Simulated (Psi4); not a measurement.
# HF/cc-pVTZ (density fitting with def2-universal-jkfit, sweep point 3) run of CH4MgO (SMILES C[O][MgH])

Aim: the vertical electron affinity of CH4MgO at HF/cc-pVTZ (density fitting with def2-universal-jkfit, sweep point 3), from 2 runs. 

The results are computed with Psi4 1.11.

4 further runs of the same task are left out: 2 that didn't finish, 2 set aside as unsound or not needed.

## (1) Starting point

CH4MgO has 7 atoms, charge 0, and is taken as a singlet. SMILES: `C[O][MgH]`. The shape is that of a PBE0-D4/def2-TZVP optimisation.

Bond lengths: C1–O2 1.376 Å, O2–Mg3 1.763 Å, C1–H4 1.100 Å, C1–H5 1.100 Å, C1–H6 1.100 Å, Mg3–H7 1.690 Å. Angles: C1–O2–Mg3 180.0°, O2–C1–H4 111.8°, O2–C1–H5 111.8°, O2–C1–H6 111.8°, O2–Mg3–H7 180.0°, H4–C1–H5 107.0°, H4–C1–H6 107.0°, H5–C1–H6 107.0°.

## (2) The energy at HF/cc-pVTZ (density fitting with def2-universal-jkfit, sweep point 3)

File calc.inp:

```
memory 1600 MB

molecule {
  0 1
  C     -0.635000     0.951300    -0.089400
  O      0.128300    -0.189100     0.009300
  Mg     1.107300    -1.649800     0.135000
  H     -0.913300     1.167900    -1.131200
  H     -0.101600     1.834300     0.291900
  H     -1.570400     0.867800     0.483200
  H      2.046100    -3.050400     0.255500
  units angstrom
  symmetry c1
}

set {
  basis        cc-pVTZ
  puream       true
  scf_type     df
  df_basis_scf def2-universal-jkfit
}

energy("hf")
print_variables()
```

On the command line:

```sh
$ psi4 -n 1 calc.inp calc.out
```

calc.out:

```text
[...]
  Running in c1 symmetry.
[...]
  Nuclear repulsion =   86.250554313949721
[...]
  Multiplicity = 1
[...]
  Nalpha       = 15
  Nbeta        = 15
[...]
    Number of basis functions: 150
[...]
   @DF-RHF iter   1:  -314.58976739555567   -9.33581e-01   3.74964e-03 DIIS/ADIIS
[...]
   @DF-RHF iter   7:  -314.72776368938139   -2.03492e-07   3.99810e-07 DIIS
[...]
    Orbital Energies [Eh]
    ---------------------
    Doubly Occupied:
       1A    -49.014006     2A    -20.486868     3A    -11.246380
       4A     -3.758904     5A     -2.279815     6A     -2.279815
       7A     -2.277856     8A     -1.275113     9A     -0.876750
      10A     -0.588540    11A     -0.584925    12A     -0.584896
      13A     -0.400429    14A     -0.400417    15A     -0.398961
[...]
  @DF-RHF Final Energy:  -314.72776368938139
   => Energetics <=
    Nuclear Repulsion Energy =             86.2505543139497206
    One-Electron Energy =                -609.0492756416742850
    Two-Electron Energy =                 208.0709576383431738
    Total Energy =                       -314.7277636893813906
[...]
 Multipole Moments:
 ------------------------------------------------------------------------------------
     Multipole            Electronic (a.u.)      Nuclear  (a.u.)        Total (a.u.)
 ------------------------------------------------------------------------------------
 L = 1.  Multiply by 2.5417464519 to convert [e a0] to [Debye]
 Dipole X            :          1.8105380           -1.8650541           -0.0545161
 Dipole Y            :         -2.7048596            2.7865159            0.0816563
 Dipole Z            :          0.2340974           -0.2412318           -0.0071344
 Magnitude           :                                                    0.0984412
[...]
```

Wall time 3.3 s (1 thread of Intel Xeon at 2.60GHz (Ice Lake), shared host); peak memory 0.43 GiB.

## (3) The doublet anion at the same level

File job.in:

```
memory 1600 mb

molecule {
  -1 2
  C     -0.635000     0.951300    -0.089400
  O      0.128300    -0.189100     0.009300
  Mg     1.107300    -1.649800     0.135000
  H     -0.913300     1.167900    -1.131200
  H     -0.101600     1.834300     0.291900
  H     -1.570400     0.867800     0.483200
  H      2.046100    -3.050400     0.255500
  symmetry c1
}

set basis cc-pVTZ
set reference uhf
set puream true
set scf_type df
set df_basis_scf def2-universal-jkfit
set maxiter 150

e = energy('hf')
```

On the command line:

```sh
$ psi4 -i job.in -o job.out -n 1
```

job.out:

```text
[...]
  Running in c1 symmetry.
[...]
  Nuclear repulsion =   86.250554313949721
[...]
  Multiplicity = 2
[...]
  Nalpha       = 16
  Nbeta        = 15
[...]
    Number of basis functions: 150
[...]
   @DF-UHF iter   1:  -314.46876556253392   -8.12579e-01   4.22001e-03 ADIIS/DIIS
[...]
   @DF-UHF iter  10:  -314.67983608069369   -4.91514e-07   5.96517e-07 DIIS
[...]
   @S^2 Observed:                7.563046555E-01
[...]
    Orbital Energies [Eh]
    ---------------------
    Alpha Occupied:
       1A    -48.817649     2A    -20.311637     3A    -11.101214
       4A     -3.561721     5A     -2.081620     6A     -2.081620
       7A     -2.081200     8A     -1.105193     9A     -0.728029
      10A     -0.431401    11A     -0.431370    12A     -0.424680
      13A     -0.237067    14A     -0.230992    15A     -0.230983
      16A      0.042190
    Alpha Virtual:
      17A      0.171657    18A      0.171657    19A      0.222739
      20A      0.290243    21A      0.354624    22A      0.354625
      23A      0.365326    24A      0.365329    25A      0.379262
[...]
  @DF-UHF Final Energy:  -314.67983608069369
   => Energetics <=
    Nuclear Repulsion Energy =             86.2505543139497206
    One-Electron Energy =                -614.2274932433936101
    Two-Electron Energy =                 213.2971028487502565
    Total Energy =                       -314.6798360806936898
  UHF NO Occupations:
  HONO-2 :   14  A 1.9994414
  HONO-1 :   15  A 1.9979991
[...]
 Multipole Moments:
 ------------------------------------------------------------------------------------
     Multipole            Electronic (a.u.)      Nuclear  (a.u.)        Total (a.u.)
 ------------------------------------------------------------------------------------
 L = 1.  Multiply by 2.5417464519 to convert [e a0] to [Debye]
 Dipole X            :          0.8451675           -1.8650541           -1.0198866
 Dipole Y            :         -1.2628168            2.7865159            1.5236991
 Dipole Z            :          0.1097794           -0.2412318           -0.1314524
 Magnitude           :                                                    1.8382348
[...]
```

It took 3.9 s on 1 thread of Intel Xeon at 2.60GHz (Ice Lake), shared host; peak memory 0.44 GiB.

## (4) What came out

Level: HF/cc-pVTZ (density fitting with def2-universal-jkfit, sweep point 3).

| quantity | value |
| --- | --- |
| singlet CH4MgO: total energy | -314.72776 Eh |
| singlet CH4MgO: dipole moment | 0.25 D |
| singlet CH4MgO: HOMO energy | -10.86 eV |
| singlet CH4MgO: LUMO energy | 1.42 eV |
| singlet CH4MgO: HOMO–LUMO gap | 12.27 eV |
| doublet anion: total energy | -314.67984 Eh |
| doublet anion: HOMO energy (highest over α and β) | 1.15 eV |
| doublet anion: LUMO energy (lowest over α and β) | 4.67 eV |
| doublet anion: ⟨S²⟩ | 0.756 |
| vertical electron affinity (to the doublet anion) | -1.304 eV |

The anion lies 1.30 eV (126 kJ/mol) above the neutral: the electron isn't bound at this level, and such a value depends on the basis. Without diffuse functions anions come out too high. Hartree–Fock misses the correlation that binds many anions. The HOMO (doublet anion) lies at positive energy, 1.15 eV: the electron is unbound at this level or held by a compact basis; values depend on the basis.
